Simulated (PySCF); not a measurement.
CHCl3, triplet, at the geometry of the source list (a higher spin typed on purpose: for a closed-shell molecule this is an excited state).

Input for PySCF:
```python
from pyscf import gto, scf, dft

mol = gto.Mole()
mol.atom = '''
    Cl   -0.800000    1.481100   -0.435100
    C     0.002900    0.001100    0.115800
    Cl   -0.902500   -1.429700   -0.405600
    Cl    1.668900   -0.063700   -0.483400
    H     0.030600    0.011200    1.208400
'''
mol.basis = 'sto-3g'
mol.charge = 0
mol.spin = 2
mol.verbose = 5
mol.build()

mf = dft.UKS(mol)
mf.xc = 'wb97x'
mf.kernel()
```

Task: What HOMO energy does WB97X/STO-3G (PySCF) give?

Result: -2.12 eV

Task: Give the nuclear repulsion energy at the level WB97X/STO-3G.

Result: 263.2719 Eh

Task: Estimate the Mulliken (on the basis functions themselves) charges in atom order that WB97X/STO-3G returns for this input.

Result: Cl1 -0.04, C2 -0.04, Cl3 -0.05, Cl4 -0.05, H5 0.17

Task: Give the dipole moment at the level WB97X/STO-3G.

Result: 2.02 D

These values belong to the state on which the SCF converged, which isn't shown to be the lowest.
